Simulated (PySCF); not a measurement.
# H2O: NMR shifts at several levels of theory, part 2 of 2

PySCF 2.14.0. Atoms count from 0.

## (8) NMR shieldings: BP86/cc-pVDZ

Job settings and geometry (Å):

```
{"job": {"kind": "nmr", "xc": "BP86", "basis": "cc-pVDZ", "pop": false}, "charge": 0, "multiplicity": 1}
O      0.004291     0.378521    -0.002555
H     -0.768585    -0.189524    -0.011120
H      0.775774    -0.191535     0.001121
```

Level: GIAO BP86/cc-pVDZ NMR shielding, non-relativistic, gas phase.

The log of the run:

```text
coarse grid: 2328 points
cycle   1  E = -76.3089451610  dE =  7.969e-02  |g| = 7.818e-01  |ddm| = 3.008e+00
cycle   2  E = -76.0951096965  dE =  2.138e-01  |g| = 1.304e+00  |ddm| = 2.360e+00
cycle   3  E = -76.4200858984  dE = -3.250e-01  |g| = 3.327e-02  |ddm| = 1.499e+00
cycle   4  E = -76.4203198886  dE = -2.340e-04  |g| = 6.157e-03  |ddm| = 4.222e-02
cycle   5  E = -76.4203257167  dE = -5.828e-06  |g| = 9.610e-04  |ddm| = 6.914e-03
final grid: 21952 points
cycle   6  E = -76.4200297461  dE = -1.025e-05  |g| = 8.148e-04  |ddm| = 1.885e-02
cycle   7  E = -76.4200298712  dE = -1.251e-07  |g| = 3.991e-04  |ddm| = 2.554e-03
cycle   8  E = -76.4200298821  dE = -1.085e-08  |g| = 2.990e-04  |ddm| = 8.452e-04
cycle   9  E = -76.4200298983  dE = -1.623e-08  |g| = 7.328e-06  |ddm| = 3.473e-04
cycle  10  E = -76.4200298983  dE = -9.365e-12  |g| = 1.050e-06  |ddm| = 1.223e-05
converged SCF energy = -76.4200298983

GIAO shielding tensors (ppm)
atom      isotropic    diamagn.    paramagn.     s11        s22        s33       span
  0 O      341.423     380.070     -38.646    319.624    346.166    358.481     38.857
  1 H       31.905      31.768       0.138     25.154     26.816     43.746     18.592
  2 H       31.904      31.762       0.142     25.153     26.816     43.744     18.591
```

Wall time 0.2 s (1 thread, shared host).

In short: δ O0 0.0, H1 -0.20 ppm (means over like atoms).

## (9) NMR shieldings: OPBE/cc-pVDZ

Job settings and geometry (Å):

```
{"job": {"kind": "nmr", "xc": "OPBE", "basis": "cc-pVDZ", "pop": false}, "charge": 0, "multiplicity": 1}
O      0.004291     0.378521    -0.002555
H     -0.768585    -0.189524    -0.011120
H      0.775774    -0.191535     0.001121
```

With the program's defaults for keys left out, this is: GIAO OPBE/cc-pVDZ NMR shielding, non-relativistic, gas phase.

The log of the run:

```text
coarse grid: 2328 points
cycle   1  E = -76.2843173646  dE =  5.764e-02  |g| = 7.352e-01  |ddm| = 3.010e+00
cycle   2  E = -76.1251739784  dE =  1.591e-01  |g| = 1.155e+00  |ddm| = 2.230e+00
cycle   3  E = -76.3840130217  dE = -2.588e-01  |g| = 2.984e-02  |ddm| = 1.382e+00
cycle   4  E = -76.3842011858  dE = -1.882e-04  |g| = 5.131e-03  |ddm| = 3.546e-02
cycle   5  E = -76.3842053339  dE = -4.148e-06  |g| = 8.248e-04  |ddm| = 5.702e-03
final grid: 21952 points
cycle   6  E = -76.3865993176  dE = -8.923e-06  |g| = 9.405e-03  |ddm| = 3.784e-02
cycle   7  E = -76.3865755042  dE =  2.381e-05  |g| = 1.475e-02  |ddm| = 2.890e-02
cycle   8  E = -76.3866148774  dE = -3.937e-05  |g| = 1.705e-04  |ddm| = 1.774e-02
cycle   9  E = -76.3866148833  dE = -5.915e-09  |g| = 1.043e-05  |ddm| = 2.314e-04
cycle  10  E = -76.3866148833  dE = -1.924e-11  |g| = 1.578e-06  |ddm| = 1.319e-05
converged SCF energy = -76.3866148833

GIAO shielding tensors (ppm)
atom      isotropic    diamagn.    paramagn.     s11        s22        s33       span
  0 O      341.427     378.830     -37.403    319.591    346.254    358.435     38.843
  1 H       31.943      31.932       0.011     25.130     26.793     43.907     18.777
  2 H       31.942      31.927       0.015     25.129     26.792     43.905     18.776
```

It took 0.2 s on 1 thread, shared host.

Key values: δ O0 0.0, H1 -0.24 ppm (means over like atoms).

## (10) Nuclear shieldings: KT2/cc-pVDZ

Job settings and geometry (Å):

```
{"job": {"kind": "nmr", "xc": "KT2", "basis": "cc-pVDZ", "pop": false}, "charge": 0, "multiplicity": 1}
O      0.004291     0.378521    -0.002555
H     -0.768585    -0.189524    -0.011120
H      0.775774    -0.191535     0.001121
```

Level: GIAO KT2/cc-pVDZ NMR shielding, non-relativistic, gas phase.

The log of the run:

```text
coarse grid: 2328 points
cycle   1  E = -77.3265685084  dE =  8.385e-02  |g| = 8.004e-01  |ddm| = 3.081e+00
cycle   2  E = -77.1230107613  dE =  2.036e-01  |g| = 1.277e+00  |ddm| = 2.447e+00
cycle   3  E = -77.4466398571  dE = -3.236e-01  |g| = 2.579e-02  |ddm| = 1.521e+00
cycle   4  E = -77.4468035839  dE = -1.637e-04  |g| = 5.588e-03  |ddm| = 3.783e-02
cycle   5  E = -77.4468085077  dE = -4.924e-06  |g| = 9.583e-04  |ddm| = 6.223e-03
final grid: 21952 points
cycle   6  E = -77.4574973148  dE = -1.951e-05  |g| = 3.281e-03  |ddm| = 3.739e-02
cycle   7  E = -77.4574946387  dE =  2.676e-06  |g| = 5.014e-03  |ddm| = 1.043e-02
cycle   8  E = -77.4574991951  dE = -4.556e-06  |g| = 1.872e-04  |ddm| = 6.243e-03
cycle   9  E = -77.4574992029  dE = -7.805e-09  |g| = 1.861e-05  |ddm| = 3.060e-04
cycle  10  E = -77.4574992029  dE = -5.709e-11  |g| = 6.953e-07  |ddm| = 2.025e-05
converged SCF energy = -77.4574992029

GIAO shielding tensors (ppm)
atom      isotropic    diamagn.    paramagn.     s11        s22        s33       span
  0 O      339.455     379.889     -40.435    318.765    345.484    354.114     35.349
  1 H       31.909      31.750       0.159     25.164     26.943     43.620     18.455
  2 H       31.908      31.745       0.163     25.164     26.943     43.618     18.454
```

Wall time 0.2 s (1 thread, shared host).

Key values: δ O0 0.0, H1 -0.25 ppm (means over like atoms).

## (11) NMR shieldings: KT3/cc-pVDZ

Job settings and geometry (Å):

```
{"job": {"kind": "nmr", "xc": "KT3", "basis": "cc-pVDZ", "pop": false}, "charge": 0, "multiplicity": 1}
O      0.004291     0.378521    -0.002555
H     -0.768585    -0.189524    -0.011120
H      0.775774    -0.191535     0.001121
```

With the program's defaults for keys left out, this is: GIAO KT3/cc-pVDZ NMR shielding, non-relativistic, gas phase.

The log of the run:

```text
coarse grid: 2328 points
cycle   1  E = -77.2599336852  dE =  7.906e-02  |g| = 7.997e-01  |ddm| = 3.125e+00
cycle   2  E = -77.0573668497  dE =  2.026e-01  |g| = 1.268e+00  |ddm| = 2.478e+00
cycle   3  E = -77.3798194925  dE = -3.225e-01  |g| = 2.789e-02  |ddm| = 1.546e+00
cycle   4  E = -77.3800066963  dE = -1.872e-04  |g| = 5.216e-03  |ddm| = 3.767e-02
cycle   5  E = -77.3800111008  dE = -4.404e-06  |g| = 8.262e-04  |ddm| = 5.951e-03
final grid: 21952 points
cycle   6  E = -77.3894313532  dE = -1.997e-05  |g| = 6.766e-03  |ddm| = 4.340e-02
cycle   7  E = -77.3894189826  dE =  1.237e-05  |g| = 1.055e-02  |ddm| = 2.124e-02
cycle   8  E = -77.3894394206  dE = -2.044e-05  |g| = 1.740e-04  |ddm| = 1.303e-02
cycle   9  E = -77.3894394273  dE = -6.688e-09  |g| = 1.006e-05  |ddm| = 2.568e-04
cycle  10  E = -77.3894394273  dE = -1.862e-11  |g| = 1.386e-06  |ddm| = 1.787e-05
converged SCF energy = -77.3894394273

GIAO shielding tensors (ppm)
atom      isotropic    diamagn.    paramagn.     s11        s22        s33       span
  0 O      337.963     378.750     -40.787    316.972    344.535    352.382     35.410
  1 H       32.010      31.923       0.087     25.281     27.097     43.653     18.372
  2 H       32.009      31.918       0.091     25.280     27.096     43.651     18.371
```

It took 0.2 s on 1 thread, shared host.

This run: δ O0 0.0, H1 -0.21 ppm (means over like atoms).

## (12) Shielding tensors: B97-D/cc-pVDZ

Job settings and geometry (Å):

```
{"job": {"kind": "nmr", "xc": "B97-D", "basis": "cc-pVDZ", "pop": false}, "charge": 0, "multiplicity": 1}
O      0.004291     0.378521    -0.002555
H     -0.768585    -0.189524    -0.011120
H      0.775774    -0.191535     0.001121
```

Method: GIAO B97-D/cc-pVDZ NMR shielding, non-relativistic, gas phase.

The log of the run:

```text
coarse grid: 2328 points
cycle   1  E = -76.2613228136  dE =  7.876e-02  |g| = 7.898e-01  |ddm| = 3.054e+00
cycle   2  E = -76.0588168222  dE =  2.025e-01  |g| = 1.279e+00  |ddm| = 2.407e+00
cycle   3  E = -76.3761611335  dE = -3.173e-01  |g| = 3.080e-02  |ddm| = 1.509e+00
cycle   4  E = -76.3763738044  dE = -2.127e-04  |g| = 5.916e-03  |ddm| = 4.114e-02
cycle   5  E = -76.3763791375  dE = -5.333e-06  |g| = 1.047e-03  |ddm| = 6.546e-03
final grid: 21952 points
cycle   6  E = -76.3799533350  dE = -9.561e-06  |g| = 2.422e-03  |ddm| = 2.091e-02
cycle   7  E = -76.3799514877  dE =  1.847e-06  |g| = 4.071e-03  |ddm| = 7.567e-03
cycle   8  E = -76.3799544757  dE = -2.988e-06  |g| = 6.096e-05  |ddm| = 4.749e-03
cycle   9  E = -76.3799544766  dE = -8.726e-10  |g| = 4.463e-06  |ddm| = 1.129e-04
converged SCF energy = -76.3799544766

GIAO shielding tensors (ppm)
atom      isotropic    diamagn.    paramagn.     s11        s22        s33       span
  0 O      339.527     379.798     -40.271    317.594    344.052    356.935     39.341
  1 H       31.927      31.810       0.117     25.190     26.904     43.686     18.497
  2 H       31.926      31.805       0.121     25.189     26.904     43.684     18.496
```

Run time: 0.2 s. Hardware: 1 thread, shared host.

This run: δ O0 0.0, H1 -0.06 ppm (means over like atoms).

## (13) Shielding tensors: B3LYP/cc-pVDZ

Job settings and geometry (Å):

```
{"job": {"kind": "nmr", "xc": "B3LYP", "basis": "cc-pVDZ", "pop": false}, "charge": 0, "multiplicity": 1}
O      0.004291     0.378521    -0.002555
H     -0.768585    -0.189524    -0.011120
H      0.775774    -0.191535     0.001121
```

Method: GIAO B3LYP/cc-pVDZ NMR shielding, non-relativistic, gas phase.

The log of the run:

```text
coarse grid: 2328 points
cycle   1  E = -76.3283027849  dE =  3.425e-02  |g| = 7.159e-01  |ddm| = 2.920e+00
cycle   2  E = -76.2448800793  dE =  8.342e-02  |g| = 9.839e-01  |ddm| = 1.940e+00
cycle   3  E = -76.4213933628  dE = -1.765e-01  |g| = 2.331e-02  |ddm| = 1.126e+00
cycle   4  E = -76.4214908107  dE = -9.745e-05  |g| = 3.648e-03  |ddm| = 2.992e-02
cycle   5  E = -76.4214929576  dE = -2.147e-06  |g| = 4.423e-04  |ddm| = 4.432e-03
final grid: 21952 points
cycle   6  E = -76.4200587737  dE = -8.479e-06  |g| = 2.249e-03  |ddm| = 1.512e-02
cycle   7  E = -76.4200580207  dE =  7.530e-07  |g| = 3.106e-03  |ddm| = 6.159e-03
cycle   8  E = -76.4200597050  dE = -1.684e-06  |g| = 3.614e-05  |ddm| = 3.639e-03
cycle   9  E = -76.4200597052  dE = -2.896e-10  |g| = 9.421e-06  |ddm| = 5.847e-05
converged SCF energy = -76.4200597052

GIAO shielding tensors (ppm)
atom      isotropic    diamagn.    paramagn.     s11        s22        s33       span
  0 O      344.166     379.811     -35.645    323.527    348.554    360.416     36.889
  1 H       31.668      31.662       0.006     24.832     26.392     43.781     18.949
  2 H       31.667      31.657       0.010     24.831     26.392     43.779     18.948
```

It took 0.2 s on 1 thread, shared host.

Key values: δ O0 0.0, H1 0.16 ppm (means over like atoms).

## (14) Comparing the runs: NMR shifts

Isotropic shieldings (ppm), means over like atoms, with basis size and wall time:

```
            run     H1     O0  functions   time
X3LYP/def2-TZVP  31.58  333.1         43  0.4 s
 PW91/def2-TZVP  31.77  334.5         43  0.4 s
     HF/cc-pVDZ  31.13  346.7         24  0.1 s
    LDA/cc-pVDZ  31.38  351.5         24  0.2 s
    PBE/cc-pVDZ  31.87  343.5         24  0.2 s
   BLYP/cc-pVDZ  31.92  342.4         24  0.2 s
   BP86/cc-pVDZ  31.90  341.4         24  0.2 s
   OPBE/cc-pVDZ  31.94  341.4         24  0.2 s
    KT2/cc-pVDZ  31.91  339.5         24  0.2 s
    KT3/cc-pVDZ  32.01  338.0         24  0.2 s
  B97-D/cc-pVDZ  31.93  339.5         24  0.2 s
  B3LYP/cc-pVDZ  31.67  344.2         24  0.2 s
```

## (15) Outcome

What follows sums up all 2 parts.

| quantity | value |
| --- | --- |
| 1H shifts against TMS (X3LYP/def2-TZVP, means over atoms taken as alike) | 0.51 ppm |
| shieldings of O (X3LYP/def2-TZVP) | O0 333.1 ppm |
| range of the shielding of O0 | 333.1 to 351.5 ppm |

In words: Single values in the summary come from the first run of each kind that ended normally (X3LYP/def2-TZVP), which need not be the best level. At X3LYP/def2-TZVP: The widest tensor belongs to O0: span 51 ppm, with a paramagnetic part of -53 ppm. Across the 12 runs the shielding of O0 moves most, between 333.1 (X3LYP/def2-TZVP) and 351.5 ppm (LDA/cc-pVDZ).
